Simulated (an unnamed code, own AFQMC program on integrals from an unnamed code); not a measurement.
Where AFQMC and coupled cluster stand for C₃H₈Mg, singlet

```xyz
12

C    -1.3488    1.5968    0.7897
C    -0.7213    0.2604    1.1974
Mg    0.5300   -0.6825   -0.2260
C     1.7745   -1.6260   -1.6307
H    -1.9844    1.5034   -0.1076
H    -1.9893    2.0312    1.5793
H    -0.5883    2.3607    0.5533
H    -0.1386    0.3951    2.1289
H    -1.5208   -0.4536    1.4743
H     2.4740   -0.9189   -2.1106
H     1.1991   -2.1034   -2.4432
H     2.3908   -2.4183   -1.1706
```

Basis def2-TZVP. Noble-gas cores (and the filled d shells of Ga–Kr and In–Xe) are frozen. The unnamed code and our own AFQMC program on the same integrals; the CISD trial comes from CCSD amplitudes, and released means the phaseless constraint is let go. ± is one standard error of the sampling.

Determinant: RHF, the one that the program's search chose, which needn't be the lowest solution. The geometry is a PBE0/def2-SVP stationary point of this or a neighbouring charge and spin state.

No full CI on the walks' own integrals is used here. The released AFQMC energy serves as the reference, which it does only where one determinant dominates, the energy is flat over the last release times and near the phaseless one (40 meV or 2 meV an electron, half that with transition metals). On small molecules, where full CI could be run and the noise was under 10 meV, such values lay within 10 meV of it in 19 cases of 20, a flattering rate, since the rule was set on those same cases; what remains of the bias isn't in the error bar.

Cautions: the released value is read at 0.99 1/Eh, later times being too noisy (meV from the phaseless value at times in 1/Eh: -16 ± 10 at 0.24, -31 ± 12 at 0.51, -27 ± 8 at 0.99, -11 ± 25 at 1.50).

* T1 diagnostic: 0.0097
* weight of the determinant in the CISD state: 0.802
* size of the correlated space: 22 electrons in 165 orbitals

Reference: AFQMC with the constraint released, correlation energy -17.305 ± 0.008 eV.

| level | E − E(reference) (mEh) | share of correlation (%) |
| --- | --- | --- |
| HF | 635.95 ± 0.29 | 0.00 |
| MP2 | 72.86 ± 0.29 | 88.54 |
| CCSD | 25.20 ± 0.29 | 96.04 |
| CCSD(T) | 2.78 ± 0.29 | 99.56 |
| ph-AFQMC/CISD | 0.99 ± 0.49 | 99.84 |

Released energies are given only where the last usable release times agree within the noise; a slower fall can still hide under it.

Wall-clock times with 12 atoms in the input: CCSD(T)/def2-TZVP in the unnamed code, 7.5 s on one NVIDIA H100 GPU, with one thread of AMD EPYC 7R13 (Zen 3). The hosts and some GPUs were shared, and the unnamed code was a development build.
